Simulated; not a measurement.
Input file:

```yaml
crystal:
  periodic: [false, false, false]
  atoms:
    - {symbol: Al, position_ang: [0.000000, 0.000000, 1.354345]}
    - {symbol: Li, position_ang: [0.000000, 0.000000, -5.934655]}
    - {symbol: H, position_ang: [0.000000, 1.307862, 2.306754]}
    - {symbol: H, position_ang: [0.000000, -1.307862, 2.306754]}
basis:
  gaussian: {orbitals: 6-31G}
magnetization: {spin_polarized: false}
correlation: {method: mp2, electrons: valence}
output: {forces: true}
```

```sh
$ dft run in.yaml --threads 1 --pin off --events-out ev --progress --plain --max-ram 2393MiB
```

The program prints:

```
328 factors; integrals over basis functions are off by at most 1.7e-4 eV
mean field evaluation 1: about -6810.3472 eV, gradient 7.8e0 eV
mean field evaluation 2: about -6810.3509 eV, gradient 7.8e0 eV
mean field evaluation 4: about -6811.1561 eV, gradient 4.6e0 eV
mean field evaluation 8: about -6811.9468 eV, gradient 6.7e-1 eV
mean field evaluation 16: about -6811.9505 eV, gradient 2.3e-6 eV
mean field -6811.95047070 eV, -250.3345624923 hartree, gradient 2.3e-6 eV, S^2 0.000000; 0 other end points of the search recorded, 0 dependent functions left out; unrestricted orbitals would lower it
unrestricted determinant -6814.25067497 eV, -250.4190934403 hartree, S^2 1.0010
5 core orbitals not correlated: weight in the atoms' cores, before any rotation towards them, 1.000 or more for the frozen orbitals, at most 0.000 for the correlated occupied ones
reference -6811.95047070 eV, -250.3345624923 hartree; 4, 4 occupied and 17, 17 virtual orbitals, 328 factors
second order -2.18609625 eV of doubles, -0.00000000 eV of singles
the calculation of the forces begins
WARN: the method's energy lies above the unrestricted determinant's, so it is not that of the lowest state
Total energy: -6814.13656695 eV, -250.4149000478 hartree
Atom 0 at     0.000000     0.000000     1.354345 Å, force     0.000000    -0.000000     0.482476 eV/Å
Atom 1 at     0.000000     0.000000    -5.934655 Å, force    -0.000000    -0.000000    -0.111708 eV/Å
Atom 2 at     0.000000     1.307862     2.306754 Å, force    -0.000000     0.370705    -0.185384 eV/Å
Atom 3 at     0.000000    -1.307862     2.306754 Å, force    -0.000000    -0.370705    -0.185384 eV/Å
Dipole moment:    -0.000000    -0.000000     0.167061 e Å
```

Forces (eV/Å):
```
Al   0.000  0.000  0.482
Li   0.000  0.000 -0.112
H    0.000  0.371 -0.185
H    0.000 -0.371 -0.185
```

Ran on 1 thread of AMD EPYC 9B14, shared host: 0.21 s wall, 0.15 GiB peak host memory.
